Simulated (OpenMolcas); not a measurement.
# C6H6 (fulvene): a chain of runs

Aim: a single-point energy (singlet C6H6, HF/ANO-S-MB), then the vertical excitations (singlet C6H6, CASSCF(2,2)/ANO-S-VDZ), then the vertical excitations (singlet C6H6, CASPT2(2,2)/ANO-S-VDZ), then the energy (doublet [C6H6]+, CASPT2(1,2)/ANO-S-VDZ) of C6H6. 

The calculation is run with OpenMolcas 26.06.

### 1 Starting point

C6H6 has 12 atoms, charge 0, and is taken as a singlet. As SMILES, `C=C1C=CC=C1`. Geometry: relaxed at PBE0-D4/def2-TZVP.

Bond lengths: C1–C2 1.336 Å, C2–C3 1.465 Å, C3–C4 1.346 Å, C4–C5 1.466 Å, C2–C6 1.465 Å, C5–C6 1.346 Å, C1–H7 1.084 Å, C1–H8 1.084 Å, C3–H9 1.081 Å, C4–H10 1.082 Å, C5–H11 1.082 Å, C6–H12 1.081 Å. Some angles: C1–C2–C3 126.8°, C1–C2–C6 126.8°, C3–C2–C6 106.3°, C2–C3–C4 107.8°, C3–C4–C5 109.0°, C4–C5–C6 109.0°, C2–C6–C5 107.8°, C2–C1–H7 121.3°, C2–C1–H8 121.3°, C2–C3–H9 124.6°.

### 2 The energy at HF/ANO-S-MB (run 1)

Input file geom.xyz:

```xyz
12

C     -0.818100    -1.597600     0.906600
C     -0.269900    -0.537800     0.305500
C      0.652900     0.430400     0.902600
C      0.964800     1.337500    -0.041700
C      0.261500     0.997400    -1.282700
C     -0.471600    -0.113400    -1.081700
H     -1.493400    -2.259800     0.376500
H     -0.605400    -1.830200     1.944100
H      1.002400     0.394600     1.924400
H      1.624900     2.186300     0.076600
H      0.333200     1.561600    -2.202900
H     -1.104400    -0.624200    -1.793300
```

Input file step1.input:

```
>>> EXPORT MOLCAS_PRINT=2

&GATEWAY
 COORD = geom.xyz
 BASIS = ANO-S-MB
 GROUP = NoSym

&SEWARD

&SCF
 PRORBITALS = 1 1
```

The run is started by

```bash
$ export MOLCAS_MEM=1860
$ pymolcas step1.input > step1.log
```

The log of the run:

```text
--- Start Module: gateway ---
[...]
--- Stop Module: gateway /rc=_RC_ALL_IS_WELL_ ---
--- Start Module: seward ---
[...]
      Basis functions           36
--- Stop Module: seward /rc=_RC_ALL_IS_WELL_ ---
[...]
--- Start Module: scf ---
[...]
       Convergence after  10 Iterations
[...]
::    Total SCF energy                               -230.1389172301
[...]
      Total spin, S                                     0.0000000000
[...]
      Total electronic charge=   42.000000
      Total            charge=   -0.000000
[...]
      Dipole Moment (debye):
      Origin of the operator (angstrom)=    0.0460    0.0720   -0.0406
                   X= -3.5249E-01               Y= -6.8203E-01               Z=  3.8654E-01           Total=  8.5955E-01
      Quadrupole Moment (debye*angstrom):
[...]
--- Stop Module: scf /rc=_RC_ALL_IS_WELL_ ---
[...]
```

Run time: 2.3 s. Hardware: 1 thread of Arm Neoverse V2, shared host; peak memory 0.37 GiB.

### 3 The excited states at CASSCF(2,2)/ANO-S-VDZ (3 states averaged) (run 2)

geom.xyz is that of step 2.

Input file step2.inp:

```
* C6H6 CASSCF

&GATEWAY
  COORD=geom.xyz
  BASIS=ANO-S-MB
  GROUP=NoSym

&SEWARD

&RASSCF
  FILEORB=$CurrDir/step1.ScfOrb
  SPIN=1
  NACTEL=2 0 0
  INACTIVE=20
  RAS2=2
  CIROOT=3 3 1
  ORBLISTING=Nothing
>>> COPY $Project.RunFile RUNFIL1
>>> COPY $Project.RasOrb INPORB

&GATEWAY
  COORD=geom.xyz
  BASIS=ANO-S-VDZ
  GROUP=NoSym

&SEWARD
>>> COPY $Project.RunFile RUNFIL2

&EXPBAS

&RASSCF
  FILEORB=$Project.ExpOrb
  SPIN=1
  NACTEL=2 0 0
  INACTIVE=20
  RAS2=2
  CIROOT=3 3 1
  ORBLISTING=Nothing
```

The run is started by

```bash
$ export MOLCAS_MEM=1860
$ pymolcas step2.inp > step2.log
```

The log of the run:

```text
--- Start Module: gateway ---
[...]
--- Stop Module: gateway /rc=_RC_ALL_IS_WELL_ ---
[...]
      Basis functions           36
[...]
      Number of active orbitals                  2
[...]
      Spin quantum number                      0.0
[...]
      Active orbitals                            2
[...]
      Number of CSFs                             3
[...]
      Number of root(s) required                 3
[...]
      Convergence after 11 iterations
[...]
      printout of CI-coefficients larger than  0.05 for root  1
      energy=    -230.134784
      conf/sym  11     Coeff  Weight
             1  20   0.96086 0.92325
             2  ud   0.25902 0.06709
             3  02  -0.09829 0.00966
[...]
      Natural orbitals and occupation numbers for root  1
      sym 1:   1.966681   0.033319
      Natural orbitals and occupation numbers for root  2
      sym 1:   0.999815   1.000185
      Natural orbitals and occupation numbers for root  3
      sym 1:   0.033319   1.966681
      ************************************************************************************************************************
      *                                                    Final results                                                     *
[...]
::    RASSCF root number  1 Total energy:   -230.13478432
::    RASSCF root number  2 Total energy:   -229.94403843
::    RASSCF root number  3 Total energy:   -229.77536820
[...]
      Basis functions           66
[...]
--- Start Module: expbas ---
[...]
--- Stop Module: expbas /rc=_RC_ALL_IS_WELL_ ---
--- Start Module: rasscf ---
[...]
      Convergence after 14 iterations
[...]
      Natural orbitals and occupation numbers for root  1
      sym 1:   1.974704   0.025296
      Natural orbitals and occupation numbers for root  2
      sym 1:   1.000167   0.999833
      Natural orbitals and occupation numbers for root  3
      sym 1:   0.025296   1.974704
      ************************************************************************************************************************
      *                                                    Final results                                                     *
[...]
::    RASSCF root number  1 Total energy:   -230.55880667
::    RASSCF root number  2 Total energy:   -230.39810652
::    RASSCF root number  3 Total energy:   -230.24168006
[...]
      Total electronic charge=   42.000000
      Total            charge=   -0.000000
[...]
      Dipole Moment (debye):
      Origin of the operator (angstrom)=    0.0460    0.0720   -0.0406
                   X=  2.5121E+00               Y=  4.8512E+00               Z= -2.7525E+00           Total=  6.1173E+00
      Quadrupole Moment (debye*angstrom):
[...]
--- Stop Module: rasscf /rc=_RC_ALL_IS_WELL_ ---
[...]
```

It took 8.4 s on 1 thread of Arm Neoverse V2, shared host; peak memory 0.41 GiB.

The roots found:

```
excited state  energy (eV)
            1        4.373
            2        8.629
```

Run 3 isn't shown in full; the table further down has it.

### 4 The doublet cation: a single-point energy at CASPT2(1,2)/ANO-S-VDZ (ipea shift 0.25 Eh, pt2 variant SS) (run 4)

Input file step4.inp:

```
* C6H6 CASPT2
>>> EXPORT MOLCAS_PRINT=2

&gateway
 coord
 12
 angstrom
 C       -0.818100      -1.597600       0.906600
 C       -0.269900      -0.537800       0.305500
 C        0.652900       0.430400       0.902600
 C        0.964800       1.337500      -0.041700
 C        0.261500       0.997400      -1.282700
 C       -0.471600      -0.113400      -1.081700
 H       -1.493400      -2.259800       0.376500
 H       -0.605400      -1.830200       1.944100
 H        1.002400       0.394600       1.924400
 H        1.624900       2.186300       0.076600
 H        0.333200       1.561600      -2.202900
 H       -1.104400      -0.624200      -1.793300
 basis = ANO-S-VDZ
 group = NoSym

&seward

&rasscf
 fileorb = $CurrDir/step2.RasOrb
 spin = 2
 nactel = 1 0 0
 inactive = 20
 ras2 = 2
 orblisting = Nothing

&caspt2
 imaginary = 0.2

&rassi
 nrofjobiphs = 1 all
 iphnames
 JOBMIX
 ejob
```

The run is started by

```bash
$ export MOLCAS_MEM=1860
$ pymolcas step4.inp > step4.log
```

The log of the run:

```text
--- Start Module: gateway ---
[...]
--- Stop Module: gateway /rc=_RC_ALL_IS_WELL_ ---
[...]
      Basis functions           66
[...]
      Number of active orbitals                  2
[...]
      Spin quantum number                      0.5
[...]
      Active orbitals                            2
[...]
      Number of CSFs                             2
[...]
      Number of root(s) required                 1
[...]
      Convergence after 21 iterations
[...]
      printout of CI-coefficients larger than  0.05 for root  1
      energy=    -230.285954
      conf/sym  11     Coeff  Weight
             1  u0   1.00000 1.00000
      Natural orbitals and occupation numbers for root  1
      sym 1:   1.000000   0.000000
      ************************************************************************************************************************
      *                                                    Final results                                                     *
[...]
::    RASSCF root number  1 Total energy:   -230.28595429
[...]
      Total electronic charge=   41.000000
      Total            charge=    1.000000
[...]
      Dipole Moment (debye):
      Origin of the operator (angstrom)=    0.0460    0.0720   -0.0406
                   X= -2.9653E-01               Y= -5.7469E-01               Z=  3.2597E-01           Total=  7.2419E-01
      Center of Charge (angstrom)
[...]
--- Start Module: caspt2 ---
[...]
      E2 (Variational):          -0.4553121727
      Total energy:            -230.7412664662
[...]
      Reference weight:           0.83399
[...]
::    CASPT2 Root  1     Total energy:   -230.74126647
[...]
--- Stop Module: caspt2 /rc=_RC_ALL_IS_WELL_ ---
--- Start Module: rassi ---
[...]
 ###    WARNING: EJOB used when HEFF is available, possible                  ###
 ###    extra interaction between states is ignored!                         ###
 ###############################################################################
[...]
::    RASSI State    1     Total energy:    -230.74126646617708
[...]
  SPIN-FREE ENERGIES:
  (Shifted by EMIN (a.u.) =       -230.7412664662)
 SF State       Relative EMIN(au)   Rel lowest level(eV)    D:o, cm**(-1)
     1             0.0000000000        0.0000000000              0.0000
[...]
--- Stop Module: rassi /rc=_RC_ALL_IS_WELL_ ---
[...]
```

Run time: 6 s. Hardware: 1 thread of Arm Neoverse V2, shared host; peak memory 0.41 GiB.

### 5 Overview of the runs

```
run                                                                          level     task      active rule  partner  energy (Eh)  dipole moment (D) of the reference  wall time
  1                                                                    HF/ANO-S-MB   energy                –     base  -230.138917                                0.86      2.3 s
  2                                      CASSCF(2,2)/ANO-S-VDZ (3 states averaged)  excited  frontier window     base  -230.558807                                1.43      8.4 s
  3  CASPT2(2,2)/ANO-S-VDZ (ipea shift 0.25 Eh, pt2 variant MS, 3 states averaged)  excited  frontier window     base  -231.044956                                1.43      5.7 s
  4                     CASPT2(1,2)/ANO-S-VDZ (ipea shift 0.25 Eh, pt2 variant SS)   energy  frontier window   cation            –                                   –        6 s
```

### 6 Summary of results

| quantity | value |
| --- | --- |
| run 3, CASPT2(2,2)/ANO-S-VDZ: energy of the lowest of 3 roots | -231.04496 Eh |
| run 3, CASPT2(2,2)/ANO-S-VDZ: dipole moment (CASSCF density) | 1.43 D |
| run 3, CASPT2(2,2)/ANO-S-VDZ: lowest excitation energy within this active space | 4.03 eV |

What this shows: In run 1 the basis is minimal, so the values are rough. All runs together took 22 s, the longest 8.4 s. 
